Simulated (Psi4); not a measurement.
**C3H6 (cyclopropane) at BHLYP/def2-SVPD**

What is the vertical electron affinity of C3H6 (cyclopropane) at BHLYP/def2-SVPD? 

The calculation is run with Psi4 1.11.

1 further run of the same task is left out (set aside as unsound or not needed).

## 1. The structure to begin with

The species is C3H6 (9 atoms), meant as a singlet with charge 0. SMILES: `C1CC1`. Geometry: relaxed at PBE0-D4/def2-TZVP.

Bond lengths: C1–C2 1.497 Å, C1–C3 1.497 Å, C2–C3 1.497 Å, C1–H4 1.083 Å, C1–H5 1.083 Å, C2–H6 1.083 Å, C2–H7 1.083 Å, C3–H8 1.083 Å, C3–H9 1.083 Å. Some angles: C1–C2–C3 60.0°, C2–C1–C3 60.0°, C1–C3–C2 60.0°, C1–C2–H6 118.0°, C1–C2–H7 118.0°, C3–C2–H6 118.0°, C3–C2–H7 118.0°, C2–C1–H4 118.0°, C2–C1–H5 118.0°, C3–C1–H4 118.0°.

## 2. Energy and forces at BHLYP/def2-SVPD

The input, input.json:

```json
{
 "schema_name": "qcschema_input",
 "schema_version": 1,
 "molecule": {
  "schema_name": "qcschema_molecule",
  "schema_version": 2,
  "symbols": ["C", "C", "C", "H", "H", "H", "H", "H", "H"],
  "geometry": [-0.97868916, 0.03647171, -1.29635212, 1.3834685, 0.88741539, 0.00736993, -0.34903242, -0.95298888, 1.27821075, -2.51976081, 1.37231911, -1.46227008, -0.79330703, -1.23663678, -2.88750152, 1.44771918, 2.80189692, 0.72735559, 3.17436194, 0.19275206, -0.69749791, 0.26456166, -2.8986509, 1.43675877, -1.4620811, -0.28988399, 2.86199022],
  "molecular_charge": 0,
  "molecular_multiplicity": 1,
  "fix_symmetry": "c1",
  "fix_com": true,
  "fix_orientation": true
 },
 "driver": "gradient",
 "model": {
  "method": "bhhlyp",
  "basis": "def2-SVPD"
 },
 "keywords": {
  "puream": true,
  "e_convergence": 1e-09,
  "d_convergence": 1e-08,
  "scf_type": "pk",
  "dft_radial_points": 99,
  "dft_spherical_points": 590
 }
}
```

On the command line:

```sh
$ psi4 --qcschema input.json -n 1 --memory 1600MB
```

stdout:

```text
[...]
  Running in c1 symmetry.
[...]
  Nuclear repulsion =   76.073909047257686
[...]
  Multiplicity = 1
[...]
  Nalpha       = 12
  Nbeta        = 12
[...]
    Number of basis functions: 108
[...]
   @RKS iter   1:  -117.55338564205198   -1.21831e-01   5.31817e-03 DIIS/ADIIS
[...]
   @RKS iter   9:  -117.73516301818381   -3.11218e-12   3.88488e-09 DIIS
[...]
    Orbital Energies [Eh]
    ---------------------
    Doubly Occupied:
       1A    -10.591079     2A    -10.590490     3A    -10.590487
       4A     -0.962864     5A     -0.681969     6A     -0.681960
       7A     -0.570348     8A     -0.539063     9A     -0.427208
      10A     -0.427197    11A     -0.354826    12A     -0.354812
[...]
  @RKS Final Energy:  -117.73516301818381
   => Energetics <=
    Nuclear Repulsion Energy =             76.0739090472576862
    One-Electron Energy =                -307.1745836789124269
    Two-Electron Energy =                 122.9605172241462157
    DFT Exchange-Correlation Energy =      -9.5950056106753063
    Empirical Dispersion Energy =           0.0000000000000000
    VV10 Nonlocal Energy =                  0.0000000000000000
    Total Energy =                       -117.7351630181838118
[...]
 Multipole Moments:
 ------------------------------------------------------------------------------------
     Multipole            Electronic (a.u.)      Nuclear  (a.u.)        Total (a.u.)
 ------------------------------------------------------------------------------------
 L = 1.  Multiply by 2.5417464519 to convert [e a0] to [Debye]
 Dipole X            :         -0.4459682            0.4459754            0.0000072
 Dipole Y            :          0.2328057           -0.2328143           -0.0000086
 Dipole Z            :          0.0857909           -0.0857936           -0.0000026
 Magnitude           :                                                    0.0000115
[...]
  -Total Gradient:
     Atom            X                  Y                   Z
    ------   -----------------  -----------------  -----------------
       1       -0.000764021057     0.000043990916    -0.001008434388
       2        0.001080125935     0.000590603326    -0.000041327658
       3       -0.000308184952    -0.000676676451     0.000997476404
       4        0.000225064961    -0.000084541980     0.000204918382
       5        0.000138390157     0.000065936264     0.000272285682
       6       -0.000206383088    -0.000166859812    -0.000014744042
       7       -0.000310755946    -0.000082106796     0.000047113844
       8        0.000032152449     0.000220858831    -0.000192534125
       9        0.000113383175     0.000088684948    -0.000264828383
[...]
```

Wall time 27 s (1 thread of Intel Xeon Platinum 8488C (Sapphire Rapids), shared host); peak memory 0.6 GiB.

## 3. The doublet anion: the energy at UBHLYP/def2-SVPD

The input, c3h6.xyz:

```xyz
9
C3H6
C     -0.517900     0.019300    -0.686000
C      0.732100     0.469600     0.003900
C     -0.184700    -0.504300     0.676400
H     -1.333400     0.726200    -0.773800
H     -0.419800    -0.654400    -1.528000
H      0.766100     1.482700     0.384900
H      1.679800     0.102000    -0.369100
H      0.140000    -1.533900     0.760300
H     -0.773700    -0.153400     1.514500
```

The input, c3h6.py:

```python
import psi4

psi4.set_memory(1600000000)
psi4.set_num_threads(1)
psi4.core.set_output_file('c3h6.out', False)

with open('c3h6.xyz') as f:
    atoms = ''.join(f.readlines()[2:])
mol = psi4.geometry('-1 2\n' + atoms + 'symmetry c1\nno_reorient\nno_com')

options = {'reference': 'uks', 'puream': True, 'e_convergence': 1e-09, 'd_convergence': 1e-08, 'scf_type': 'pk', 'dft_radial_points': 99, 'dft_spherical_points': 590, 'maxiter': 100}
psi4.set_options(options)

e_tot, wfn = psi4.energy("bhhlyp/def2-SVPD", return_wfn=True)
psi4.oeprop(wfn, "WIBERG_LOWDIN_INDICES", "LOWDIN_CHARGES", "QUADRUPOLE", title="BHHLYP")
print(f'bhhlyp/def2-SVPD energy: {e_tot:.10f} Eh')
```

On the command line:

```sh
$ python c3h6.py
```

c3h6.out:

```text
[...]
  Running in c1 symmetry.
[...]
  Nuclear repulsion =   76.073909003447099
[...]
  Multiplicity = 2
[...]
  Nalpha       = 13
  Nbeta        = 12
[...]
    Number of basis functions: 108
[...]
   @UKS iter   1:  -117.08350623735161    3.48048e-01   7.89594e-03 ADIIS/DIIS
[...]
   @UKS iter  11:  -117.64683216157052   -2.72991e-11   8.71914e-09 DIIS
[...]
   @S^2 Observed:                7.503039174E-01
[...]
    Orbital Energies [Eh]
    ---------------------
    Alpha Occupied:
       1A    -10.413557     2A    -10.412953     3A    -10.412951
       4A     -0.788065     5A     -0.509834     6A     -0.509823
       7A     -0.394612     8A     -0.368841     9A     -0.251968
      10A     -0.251955    11A     -0.181474    12A     -0.181461
      13A      0.120185
    Alpha Virtual:
      14A      0.198315    15A      0.198316    16A      0.237550
      17A      0.279799    18A      0.307551    19A      0.307553
      20A      0.339782    21A      0.344391    22A      0.344395
      23A      0.372962    24A      0.372964    25A      0.384927
[...]
  @UKS Final Energy:  -117.64683216157052
   => Energetics <=
    Nuclear Repulsion Energy =             76.0739090034470991
    One-Electron Energy =                -311.2881201371473594
    Two-Electron Energy =                 127.2292296890805687
    DFT Exchange-Correlation Energy =      -9.6618507169508323
    Empirical Dispersion Energy =           0.0000000000000000
    VV10 Nonlocal Energy =                  0.0000000000000000
    Total Energy =                       -117.6468321615705150
[...]
 Multipole Moments:
 ------------------------------------------------------------------------------------
     Multipole            Electronic (a.u.)      Nuclear  (a.u.)        Total (a.u.)
 ------------------------------------------------------------------------------------
 L = 1.  Multiply by 2.5417464519 to convert [e a0] to [Debye]
 Dipole X            :         -0.4646493            0.4459754           -0.0186740
 Dipole Y            :          0.2424329           -0.2328143            0.0096187
 Dipole Z            :          0.0892228           -0.0857936            0.0034292
 Magnitude           :                                                    0.0212837
 L = 2.  Multiply by 1.3450342976 to convert [e a0^2] to [Debye ang]
 Quadrupole XX       :        -66.3884632           39.3205163          -27.0679468
 Quadrupole XY       :        -10.5230342           10.9961481            0.4731140
[...]
```

On the terminal:

```text
bhhlyp/def2-SVPD energy: -117.6468321616 Eh
```

Wall time 36 s (1 thread of Intel Xeon Platinum 8488C (Sapphire Rapids), shared host); peak memory 0.6 GiB.

## 4. Summary of results

Level: BHLYP/def2-SVPD.

```
                                         quantity          value
                       singlet C3H6: total energy  -117.73516 Eh
                      singlet C3H6: dipole moment         0.00 D
                        singlet C3H6: HOMO energy       -9.65 eV
                        singlet C3H6: LUMO energy        1.52 eV
                      singlet C3H6: HOMO–LUMO gap       11.18 eV
           singlet C3H6: largest force on an atom     0.065 eV/Å
                      doublet anion: total energy  -117.64683 Eh
doublet anion: HOMO energy (highest over α and β)        3.27 eV
 doublet anion: LUMO energy (lowest over α and β)        5.34 eV
                              doublet anion: ⟨S²⟩          0.750
vertical electron affinity (to the doublet anion)      -2.404 eV
```

What this shows: The anion lies 2.40 eV (55 kcal/mol) above the neutral: the electron isn't bound at this level, and such a value depends on the basis. The HOMO (doublet anion) lies at positive energy, 3.27 eV; only total energies tell whether the electron is bound.
